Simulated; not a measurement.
Input file for the program: U-r2SCAN/def2-TZVPPD on NaCl, a point of a bond scan (R = 2.127 Å). Files ending in .json are basis or fitting sets from the Basis Set Exchange.

Input:
```yaml
crystal:
  periodic: [false, false, false]
  atoms:
    - {symbol: Na, position_ang: [-0.00000000, -0.00000000, -1.43463971]}
    - {symbol: Cl, position_ang: [0.00000000, 0.00000000, 0.69200269]}
basis:
  gaussian:
    orbitals: def2-TZVPPD.json
hamiltonian:
  xc: {name: r2SCAN}
magnetization: {spin_polarized: true, initial_magnetization: 0}
```

Output:

```
Functional definition: r2SCAN
[...]
integrals: 0.03 GiB planned
642 factors; their error is unknown
mean field: 0.27 GiB planned
mean field evaluation 1: about -16937.5512 eV, gradient 1.8e1 eV
mean field evaluation 2: about -16935.4154 eV, gradient 2.8e1 eV
mean field evaluation 4: about -16939.2780 eV, gradient 1.1e0 eV
mean field evaluation 8: about -16939.2697 eV, gradient 3.9e-2 eV
mean field -16939.26975053 eV, -622.5066814826 hartree, gradient 7.8e-5 eV, S^2 0.000000; 0 other end points of the search recorded, 0 dependent functions left out
reference -16939.26977835 eV, -622.5066825051 hartree; 14, 14 occupied and 72, 72 virtual orbitals, 642 factors
Total energy: -16939.26977835 eV, -622.5066825051 hartree
```

The run converged.

Cost: roughly 3 core-seconds.
